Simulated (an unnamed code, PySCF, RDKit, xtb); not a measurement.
# BNH4: from the formula to a structure, part 2 of 2

Given the formula BNH4 and nothing else, which arrangement of the atoms is the most stable in the gas at 298.15 K, and what are its properties?

xtb, the unnamed code and PySCF; isolated molecules. Earlier steps stand in the parts before.

**13. Frequencies after a tight-binding relaxation (GFN2-xTB)**

start.xyz

```xyz
6
c784a
B     -0.676986    -0.608942    -0.830086
N     -0.323571    -0.870619    -2.148164
H     -0.125483    -1.213800     0.058112
H     -1.527827     0.217478    -0.602040
H      0.381228    -1.550325    -2.411044
H     -0.745283    -0.400664    -2.941355
```

Started as:

```bash
$ xtb start.xyz --gfn 2 --ohess tight
```

Log, cut to the lines that bear on the results:

```text
* xtb version 6.7.1
[...]
          :  # basis functions                  12          :
[...]
          :  # electrons                        12          :
[...]
          :  Hamiltonian                  GFN2-xTB          :
[...]
          :  net charge                          0          :
          :  unpaired electrons                  0          :
[...]
   *** convergence criteria satisfied after 11 iterations ***
[...]
   *** GEOMETRY OPTIMIZATION CONVERGED AFTER 7 ITERATIONS ***
[...]
   *** convergence criteria satisfied after 3 iterations ***
[...]
         ::                     SUMMARY                     ::
         :::::::::::::::::::::::::::::::::::::::::::::::::::::
         :: total energy              -6.214142041243 Eh    ::
         :: gradient norm              0.000064791567 Eh/a0 ::
         :: HOMO-LUMO gap              6.072385356836 eV    ::
         ::.................................................::
         :: SCC energy                -6.300514548526 Eh    ::
         :: -> isotropic ES            0.029978650458 Eh    ::
         :: -> anisotropic ES          0.006208161551 Eh    ::
         :: -> anisotropic XC          0.002553718304 Eh    ::
         :: -> dispersion             -0.001437029975 Eh    ::
         :: repulsion energy           0.086372507283 Eh    ::
         :: add. restraining           0.000000000000 Eh    ::
         :: total charge               0.000000000000 e     ::
         :::::::::::::::::::::::::::::::::::::::::::::::::::::
[...]
         6        2.0000           -0.3993300             -10.8663 (HOMO)
         7                         -0.1761740              -4.7939 (LUMO)
[...]
     #   Z          covCN         q      C6AA      α(0)
     1   5 B        2.717     0.231    17.960     7.104
     2   7 N        2.561    -0.312    28.049     7.865
     3   1 H        0.938    -0.117     6.174     3.885
     4   1 H        0.938    -0.117     6.174     3.885
     5   1 H        0.860     0.157     1.353     1.822
     6   1 H        0.860     0.157     1.353     1.822
[...]
          | TOTAL ENERGY               -6.214142041243 Eh   |
          | TOTAL ENTHALPY             -6.163501327695 Eh   |
          | TOTAL FREE ENERGY          -6.189438102789 Eh   |
          | GRADIENT NORM               0.000064828076 Eh/α |
[...]
```

**14. Electronic excitations (TD-CAM-B3LYP/def2-SVPD)**

An in-house driver calls PySCF's response routines at TD-CAM-B3LYP/def2-SVPD; it has no typed input.

Log:

```text
coarse grid: 4632 points
cycle   1  E = -81.9077749282  dE = -3.653e-02  |g| = 2.799e-01  |ddm| = 2.748e+00
cycle   2  E = -81.9125995676  dE = -4.825e-03  |g| = 2.722e-01  |ddm| = 4.809e-01
cycle   3  E = -81.9278060099  dE = -1.521e-02  |g| = 3.645e-02  |ddm| = 2.116e-01
cycle   4  E = -81.9281276511  dE = -3.216e-04  |g| = 1.088e-02  |ddm| = 4.068e-02
cycle   5  E = -81.9281609066  dE = -3.326e-05  |g| = 1.234e-03  |ddm| = 1.910e-02
cycle   6  E = -81.9281614840  dE = -5.774e-07  |g| = 1.511e-04  |ddm| = 2.159e-03
final grid: 43688 points
cycle   7  E = -81.9389033473  dE = -8.406e-06  |g| = 3.239e-03  |ddm| = 1.718e-02
cycle   8  E = -81.9389023843  dE =  9.630e-07  |g| = 3.980e-03  |ddm| = 5.372e-03
cycle   9  E = -81.9389056502  dE = -3.266e-06  |g| = 6.949e-05  |ddm| = 2.672e-03
cycle  10  E = -81.9389056531  dE = -2.903e-09  |g| = 2.882e-05  |ddm| = 2.264e-04
cycle  11  E = -81.9389056534  dE = -2.725e-10  |g| = 5.618e-06  |ddm| = 4.921e-05
converged SCF energy = -81.9389056534

Static polarisability (au): isotropic 26.245, principal 21.073 26.394 31.269

Singlet excitations
state   eV       nm        f      main configurations
  1   7.2215    171.7   0.00000   H-1->L+1 0.99
  2   7.7453    160.1   0.05092   H->L 0.92
  3   8.3119    149.2   0.22767   H->L+1 0.96
  4   8.4841    146.1   0.03063   H-1->L 0.97
  5   9.2105    134.6   0.00000   H->L+3 0.97
  6   9.4893    130.7   0.04809   H-2->L+1 0.92
  7   9.6081    129.0   0.00317   H->L+2 0.83
  8   9.6587    128.4   0.06203   H-1->L+2 0.96

Triplet excitations (Tamm-Dancoff, eV): 6.2335 6.5509 7.4067
```

The roots found:

```csv
excited state,energy (eV),strength
1,7.221,0.0000
2,7.745,0.0509
3,8.312,0.2277
4,8.484,0.0306
5,9.210,0.0000
6,9.489,0.0481
7,9.608,0.0032
8,9.659,0.0620
```

**15. NMR shieldings (GIAO PBE0/pcSseg-1)**

An in-house driver calls PySCF's response routines at GIAO PBE0/pcSseg-1; it has no typed input.

Log:

```text
coarse grid: 4632 points
cycle   1  E = -81.8905553470  dE = -3.597e-02  |g| = 3.049e-01  |ddm| = 1.847e+00
cycle   2  E = -81.8880888163  dE =  2.467e-03  |g| = 3.477e-01  |ddm| = 4.402e-01
cycle   3  E = -81.9133963200  dE = -2.531e-02  |g| = 5.523e-02  |ddm| = 2.143e-01
cycle   4  E = -81.9141563103  dE = -7.600e-04  |g| = 1.102e-02  |ddm| = 4.516e-02
cycle   5  E = -81.9141881551  dE = -3.184e-05  |g| = 1.161e-03  |ddm| = 8.826e-03
cycle   6  E = -81.9141886231  dE = -4.680e-07  |g| = 8.450e-05  |ddm| = 1.680e-03
final grid: 43688 points
cycle   7  E = -81.9216994497  dE = -9.870e-06  |g| = 6.181e-03  |ddm| = 1.038e-02
cycle   8  E = -81.9216919600  dE =  7.490e-06  |g| = 8.731e-03  |ddm| = 8.055e-03
cycle   9  E = -81.9217076448  dE = -1.568e-05  |g| = 6.089e-04  |ddm| = 4.606e-03
cycle  10  E = -81.9217077568  dE = -1.120e-07  |g| = 7.425e-05  |ddm| = 5.451e-04
cycle  11  E = -81.9217077581  dE = -1.256e-09  |g| = 1.034e-05  |ddm| = 5.282e-05
cycle  12  E = -81.9217077581  dE = -2.632e-11  |g| = 1.370e-06  |ddm| = 8.702e-06
converged SCF energy = -81.9217077581

GIAO shielding tensors (ppm)
atom      isotropic    diamagn.    paramagn.     s11        s22        s33       span
  0 B       62.463     197.353    -134.890     26.018     38.127    123.244     97.227
  1 N      141.227     316.258    -175.031     26.881    177.610    219.191    192.311
  2 H       26.476      30.765      -4.289     24.962     26.933     27.533      2.572
  3 H       26.476      30.401      -3.924     24.962     26.933     27.533      2.572
  4 H       26.764      29.824      -3.060     22.952     24.245     33.096     10.144
  5 H       26.764      29.134      -2.370     22.952     24.245     33.096     10.143
```

Isotropic shieldings, averaged over atoms that the bond graph makes equivalent (absolute, not shifts):

```csv
atoms,shielding (ppm)
B1,62.5
N2,141.2
"H3, H4",26.48
"H5, H6",26.76
```

**16. The cation at the same geometry (PBE0/def2-TZVPD)**

input.yaml

```yaml
crystal:
  periodic: [false, false, false]
  atoms:
    - {symbol: B, position_ang: [-0.676986, -0.608942, -0.830086]}
    - {symbol: "N", position_ang: [-0.323571, -0.870619, -2.148164]}
    - {symbol: H, position_ang: [-0.125483, -1.213800, 0.058112]}
    - {symbol: H, position_ang: [-1.527827, 0.217478, -0.602040]}
    - {symbol: H, position_ang: [0.381228, -1.550325, -2.411044]}
    - {symbol: H, position_ang: [-0.745283, -0.400664, -2.941355]}
basis:
  gaussian:
    orbitals: def2-TZVPD
total_charge: 1
magnetization:
  spin_polarized: true
  initial_magnetization: 1
hamiltonian:
  xc: {name: PBE0}
```

Started as:

```bash
$ dft run input.yaml --threads 1 --pin off --max-ram 2610MiB --events-out events.jsonl --progress --plain --runs-dir runs
```

Log:

```text
Warning: RAYON_NUM_THREADS=1 ignored (pool sized by the plan → 1); use --threads N
Functional definition: PBE0
  name "PBE0"
  parameter a = 0.25
  parameter kappa = 0.804
  parameter beta = 0.06672455060314922
  exchange = (1 - a)*pbe_x(kappa = kappa, mu = beta*pi^2/3) + a*exact_x
  correlation = pbe_c(beta = beta)
548 factors; their error is unknown
mean field evaluation 1: about -2204.3559 eV, gradient 6.2e1 eV
mean field evaluation 2: about -2179.9940 eV, gradient 8.3e1 eV
mean field evaluation 4: about -2218.4356 eV, gradient 5.6e0 eV
mean field evaluation 8: about -2218.6038 eV, gradient 9.7e-2 eV
mean field evaluation 16: about -2218.6043 eV, gradient 1.9e-2 eV
mean field evaluation 32: about -2219.0533 eV, gradient 8.2e-6 eV
mean field -2219.05330221 eV, -81.5487047277 hartree, gradient 8.2e-6 eV, S^2 0.756494; 2 other end points of the search recorded, 0 dependent functions left out
reference -2219.05332691 eV, -81.5487056357 hartree; 8, 7 occupied and 102, 103 virtual orbitals, 548 factors
Total energy: -2219.05332691 eV, -81.5487056357 hartree
```

Run time: 20 s. Hardware: 1 thread of AMD EPYC (Zen 3), shared host.

Difference from the parent: 11.28 eV.

**17. The anion at the same geometry (PBE0/def2-TZVPD)**

Changes to input.yaml since step 16:

```diff
@@ -12,3 +12,3 @@
     orbitals: def2-TZVPD
-total_charge: 1
+total_charge: -1
 magnetization:
@@ -17,2 +17,4 @@
 hamiltonian:
-  xc: {name: PBE0}
+  xc: pbe0
+scf:
+  lower_state_search: off
```

Started as:

```bash
$ dft run input.yaml --threads 1 --pin off --max-ram 2610MiB --events-out events.jsonl --progress --plain --runs-dir runs
```

Log, cut to the lines that bear on the results:

```text
Warning: RAYON_NUM_THREADS=1 ignored (pool sized by the plan → 1); use --threads N
Functional definition: PBE0
  name "PBE0"
[...]
548 factors; their error is unknown
[...]
a density is far from that of the atoms, so the factors are made again for it
796 factors; integrals over basis functions are off by at most 1.0e-3 eV
[...]
mean field -2229.36495456 eV, -81.9276509623 hartree, gradient 2.8e-6 eV, S^2 0.750095; 0 other end points of the search recorded, 0 dependent functions left out
reference -2229.36498035 eV, -81.9276519101 hartree; 9, 8 occupied and 101, 102 virtual orbitals, 796 factors
Total energy: -2229.36498035 eV, -81.9276519101 hartree
Checks for a lower state left out: stability, starts, cluster_reference, orbital_swaps, neighbouring_geometries, increment
```

It took 9 s on 1 thread of AMD EPYC (Zen 3), shared host.

Parent less the species with the added electron: -0.97 eV. The extra electron isn't bound at this geometry, so the number measures the basis, not the molecule.

**18. The triplet at the same geometry (PBE0/def2-TZVPD)**

input.yaml

```yaml
basis:
  gaussian:
    orbitals: def2-TZVPD
crystal:
  periodic: [false, false, false]
  atoms:
    - {symbol: B, position_ang: [-0.676986, -0.608942, -0.830086]}
    - {symbol: N, position_ang: [-0.323571, -0.870619, -2.148164]}
    - {symbol: H, position_ang: [-0.125483, -1.213800, 0.058112]}
    - {symbol: H, position_ang: [-1.527827, 0.217478, -0.602040]}
    - {symbol: H, position_ang: [0.381228, -1.550325, -2.411044]}
    - {symbol: H, position_ang: [-0.745283, -0.400664, -2.941355]}
magnetization:
  spin_polarized: true
  initial_magnetization: 2
hamiltonian:
  xc: {name: PBE0}
```

Started as:

```bash
$ dft run input.yaml --threads 1 --pin off --max-ram 2610MiB --events-out events.jsonl --progress --plain --runs-dir runs
```

Log:

```text
Warning: RAYON_NUM_THREADS=1 ignored (pool sized by the plan → 1); use --threads N
Functional definition: PBE0
  name "PBE0"
  parameter a = 0.25
  parameter kappa = 0.804
  parameter beta = 0.06672455060314922
  exchange = (1 - a)*pbe_x(kappa = kappa, mu = beta*pi^2/3) + a*exact_x
  correlation = pbe_c(beta = beta)
548 factors; their error is unknown
mean field evaluation 1: about -2217.1788 eV, gradient 4.0e1 eV
mean field evaluation 2: about -2195.0180 eV, gradient 6.9e1 eV
mean field evaluation 4: about -2221.8584 eV, gradient 2.0e1 eV
mean field evaluation 8: about -2224.1428 eV, gradient 2.1e-1 eV
mean field evaluation 16: about -2224.1554 eV, gradient 2.8e-1 eV
mean field evaluation 32: about -2224.1546 eV, gradient 2.1e-3 eV
mean field -2224.15472483 eV, -81.7361785512 hartree, gradient 8.0e-6 eV, S^2 2.007415; 4 other end points of the search recorded, 0 dependent functions left out
reference -2224.15475516 eV, -81.7361796660 hartree; 9, 7 occupied and 101, 103 virtual orbitals, 548 factors
Total energy: -2224.15475516 eV, -81.7361796660 hartree
```

It took 20 s on 1 thread of AMD EPYC (Zen 3), shared host.

It lies 6.18 eV above the singlet.

**19. Stability of the closed-shell solution (PBE0/def2-SVP)**

calc.py

```python
from pyscf import gto, dft

system = gto.Mole()
system.atom = [
    ('B', (-0.676986, -0.608942, -0.830086)),
    ('N', (-0.323571, -0.870619, -2.148164)),
    ('H', (-0.125483, -1.213800, 0.058112)),
    ('H', (-1.527827, 0.217478, -0.602040)),
    ('H', (0.381228, -1.550325, -2.411044)),
    ('H', (-0.745283, -0.400664, -2.941355)),
]
system.spin = 0
system.verbose = 3
system.charge = 0
system.basis = 'def2-svp'
system.max_memory = 1860
system.build()

mf = dft.RKS(system)
mf.xc = 'pbe0'
mf = mf.density_fit(auxbasis='def2-universal-jkfit')
mf.grids.level = 3
mf.max_cycle = 100
mf.kernel()
if not mf.converged:
    mf = mf.newton().run(mf.mo_coeff, mf.mo_occ)

etot = mf.e_tot
print('E(%s) = %.9f' % ('PBE0', etot))
mo_i, mo_e, stable_i, stable_e = mf.stability(internal=True, external=True, return_status=True)
print('stable: internal', stable_i, 'external', stable_e)
```

Started as:

```bash
$ OMP_NUM_THREADS=1 python calc.py
```

Log:

```text
converged SCF energy = -81.8699197615978
E(PBE0) = -81.869919762
<class 'pyscf.df.df_jk.DFRKS'> wavefunction is stable in the internal stability analysis
<class 'pyscf.df.df_jk.DFRKS'> wavefunction is stable in the real -> complex stability analysis
<class 'pyscf.df.df_jk.DFRKS'> wavefunction is stable in the RHF/RKS -> UHF/UKS stability analysis
stable: internal True external True
```

**20. Outcome**

This closing draws on all 2 parts.

```
                                                        quantity                                                                  value
                                          lowest structure found                                                       BN, singlet, C2v
                                                   next finalist                        [BH][NH3] ‡, singlet, 96.8 kcal/mol higher in G
                       share at equilibrium, among the finalists                                                                100.0 %
                                                          funnel  2 starts, 2 minima at GFN2-xTB, 4 screening runs, 3 relaxed, 3 ranked
harmonic wavenumbers, lowest and highest (B3LYP-D3(BJ)/def2-SVP)                                                      617 and 3677 cm⁻¹
                             rotational constants, same geometry                                             4.568, 0.9215, 0.7668 cm⁻¹
                                 dipole moment (PBE0/def2-TZVPD)                                                                 1.93 D
                                   HOMO energy (PBE0/def2-TZVPD)                                                               -8.70 eV
                                   LUMO energy (PBE0/def2-TZVPD)                                                                0.13 eV
                                 HOMO–LUMO gap (PBE0/def2-TZVPD)                                                                8.84 eV
                      lowest excitation (TD-CAM-B3LYP/def2-SVPD)                                                    7.22 eV (f = 0.000)
                    strongest of the states computed, same level                                                    8.31 eV (f = 0.228)
             lowest triplet excitation, same level, Tamm-Dancoff                                                                6.23 eV
                                      vertical ionisation energy                                                               11.28 eV
                                      vertical electron affinity                     -0.97 eV (unbound: the value depends on the basis)
                                   vertical triplet less singlet                                                               +6.18 eV
```

The search ends on `BN`. The margin of 96.8 kcal/mol over the next finalist is beyond the usual error of the last level; it says nothing of structures that weren't ranked. r2SCAN-D4/def2-SVP, B3LYP-D3(BJ)/def2-SVP, HF/def2-TZVPP and MP2/def2-TZVPP already put its bonding pattern lowest among the structures in one piece. The search is not exhaustive (a finite list of starts, one conformer a finalist), so a lower isomer can't be ruled out. Patterns outside the rules of the enumeration were met only by chance. The lowest isomer need not be the one that is made and kept in a bottle, which depends on barriers.

‡ marks the bonded skeleton alone, with all bonds drawn single: no Lewis structure was assigned that passes a check against the bond lengths.
